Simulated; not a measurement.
# BFH4Si: active-space calculation from a Python script

Wanted for BFH4Si: an active-space calculation.

Program: an electronic-structure code through its Python package. The levels of theory stand in the script. These are calculated values, not measurements.

### 1 Starting point

Bond lengths: B1–Si2 1.882 Å, Si2–F3 1.679 Å, B1–H4 1.130 Å, B1–H5 1.234 Å, Si2–H6 1.479 Å, Si2–H7 1.495 Å. Angles: B1–Si2–F3 107.6°, B1–Si2–H6 110.3°, B1–Si2–H7 110.0°, F3–Si2–H6 110.5°, F3–Si2–H7 110.0°, H6–Si2–H7 108.5°, Si2–B1–H4 122.4°, Si2–B1–H5 121.0°, H4–B1–H5 116.6°.

The script holds or builds the structure itself.

### 2 Script

Input file bfh4si_cas.py:

```python
import dft as az

GEOMETRY = """
B    -0.87890    0.23160   -0.63980
Si    0.61890   -0.15220    0.43310
F     0.65240   -1.81240    0.68200
H    -1.57380   -0.57470   -1.01960
H    -1.14780    1.39070   -0.96550
H     0.52140    0.56300    1.72370
H     1.86900    0.28610   -0.25980
"""

molecule = az.Crystal.molecule()
for line in GEOMETRY.strip().splitlines():
    symbol, *xyz = line.split()
    molecule = molecule.atom(symbol, [float(v) for v in xyz])

model = molecule.calculation()
model = model.basis(gaussian="6-31G*")
model = model.accuracy("medium")
model = model.correlation(active_electrons=6, active_orbitals=6)
for method in [None, "sc_nevpt2"]:
    r = (model if method is None else model.correlation(method)).run(threads=1).report
    space = r["configurations"]
    state = space["states"][0]
    print(method or "casscf", f"total {r['free_energy_ev'] / 27.211386246:.6f} Ha, active-space state {state['energy']['hartree']:.6f} Ha, mean field {r['reference_energy_ev'] / 27.211386246:.6f} Ha")
    print("  determinants", state["n_determinants"], " natural occupations", [round(n, 3) for n in space["natural_occupations"]])
```

### 3 The input behind the calls

The package turns the script's settings into the engine's input (first run):

```yaml
crystal:
  periodic: [false, false, false]
  atoms:
    - { symbol: B, position_ang: [-0.8789, 0.2316, -0.6398] }
    - { symbol: Si, position_ang: [0.6189, -0.1522, 0.4331] }
    - { symbol: F, position_ang: [0.6524, -1.8124, 0.682] }
    - { symbol: H, position_ang: [-1.5738, -0.5747, -1.0196] }
    - { symbol: H, position_ang: [-1.1478, 1.3907, -0.9655] }
    - { symbol: H, position_ang: [0.5214, 0.563, 1.7237] }
    - { symbol: H, position_ang: [1.869, 0.2861, -0.2598] }
accuracy: medium
basis:
  gaussian:
    orbitals: "6-31G*"
correlation:
  active_space:
    window:
      electrons: 6
      orbitals: 6
```

### 4 Running it

Launch:

```bash
$ python bfh4si_cas.py
```

The log of the run:

```text
casscf total -415.414855 Ha, active-space state -415.414855 Ha, mean field -415.372667 Ha
  determinants 400  natural occupations [1.983, 1.982, 1.979, 0.022, 0.018, 0.016]
sc_nevpt2 total -415.695742 Ha, active-space state -415.414847 Ha, mean field -415.372667 Ha
  determinants 400  natural occupations [1.983, 1.982, 1.979, 0.022, 0.018, 0.016]
```

Run time: 3.9 s. Hardware: 1 thread of Arm Neoverse V2, shared host; peak memory 0.17 GiB.

### 5 What changed from run to run

The engine's inputs for the other runs:

Run 2, against run 1:

```diff
@@ -15,0 +16 @@
+  method: sc_nevpt2
```

### 6 Run by run

From the records of these 2 runs:

```csv
run,method,energy (eV),SCF cycles,CPU time (s)
1,not set,-11304.0141,11,1.7
2,sc_nevpt2,-11311.6574,11,1.9
```

### 7 What came out

| quantity | value |
| --- | --- |
| natural occupations | 1.983, 1.982, 1.979, 0.022, 0.018, 0.016 |
| runs compared | 2 |

In words: The natural occupations stay near whole numbers, so one determinant describes the state well. Both runs converged. The geometry is a force-field or estimated start, not a minimum of this method, and the basis set is short of its limit. The active space starts as a window about the frontier orbitals and is then optimised, not chosen by chemistry.
